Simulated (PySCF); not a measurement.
Isomers of C6H10, mass 82.078 u with the commonest isotopes. The calculation used CAM-B3LYP/def2-SVPD in PySCF (dipole) on a GFN2-xTB geometry, gas phase. One conformer each, none proved a minimum here; rigid rotors.

Question: Order these by radius of gyration √(Σ m r²/M), smallest first.
A. `C=C1CC(C)C1`
B. `[CH2:1]=[C:2]1[CH2:3][CH2:4][CH2:5][CH2:6]1` with C1–C2–C3–C4 168°, C2–C3–C4–C5 32°, C3–C4–C5–C6 -39°, C4–C5–C6–C2 32° (methylenecyclopentane)
C. 3,3-dimethyl-1-butyne (`C(C(C)(C)C)#C`)

Answer: B (1.640 Å), C (1.711 Å), A (1.742 Å).

Question: Order these by rotational constant C, smallest first.
A. `[CH2:1]=[C:2]1[CH2:3][CH2:4][CH2:5][CH2:6]1` with C1–C2–C3–C4 168°, C2–C3–C4–C5 32°, C3–C4–C5–C6 -39°, C4–C5–C6–C2 32°
B. `C=C1CC(C)C1`
C. `C#CC(C)(C)C` (3,3-dimethyl-1-butyne)

Answer: B (2157 MHz), A (2382 MHz), C (2731 MHz).

Question: Order these by out-of-plane moment Σ m c² = (Ia + Ib − Ic)/2, largest first.
A. `C=C1CC(C)C1`
B. `[CH2:1]=[C:2]1[CH2:3][CH2:4][CH2:5][CH2:6]1` with C1–C2–C3–C4 168°, C2–C3–C4–C5 32°, C3–C4–C5–C6 -39°, C4–C5–C6–C2 32° (methylenecyclopentane)
C. `C#CC(C)(C)C` (3,3-dimethyl-1-butyne)

Answer: C (55.32 u·Å²), A (14.80 u·Å²), B (8.63 u·Å²).

```csv
SMILES,point group,Ia (u·Å²),Ib (u·Å²),Ic (u·Å²),κ,μa (D),μb (D),μc (D)
C=C1CC(C)C1,Cs,58.43,205.43,234.27,-0.91,0.62,0.00,0.19
C#CC(C)(C)C,C3v,110.66,185.02,185.04,-1.00,0.69,0.00,0.00
C=C1CCCC1,C2,76.61,152.80,212.16,-0.56,0.65,0.00,0.00
```

Cost: 3 timed runs behind this (TDDFT CAM-B3LYP/def2-SVPD; inputs of 16 atoms) needed 30 to 35 s of wall time each, on one thread (processor not recorded).
